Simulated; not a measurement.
Diamond-structure Si, treated with PBE (plane waves, PAW).

A relaxed, unreconstructed (1×1) slab of the (111) face is cut through the bilayers, so that each outermost atom keeps one bond and has three dangling ones. This is not the usual cleavage plane, which runs between bilayers, leaves one dangling bond per surface atom and costs less energy. The slab has 12 atoms, two equal faces of 12.955 Å² each and an energy of -7625.2005 eV. A bulk cell of 6 atoms with the same orientation and in-plane k mesh has -3814.8617 eV. Energies are extrapolated to zero smearing.

Numerical settings: plane-wave cutoff 500 eV, 12×12×1 k mesh (along the axes of the cell as run), gaussian smearing 0.02 eV, scalar-relativistic PAW data made under PBE.

Worked out: γ = (E_slab − N E_bulk per atom)/2A = [-7625.2005 − 12 × (-3814.8617/6)]/(2 × 12.955) = 0.1746 eV/Å². With 16.022 J/m² per eV/Å² this is 2.80 J/m², or 2.26 eV per surface cell and face, for this termination with three dangling bonds per surface atom.
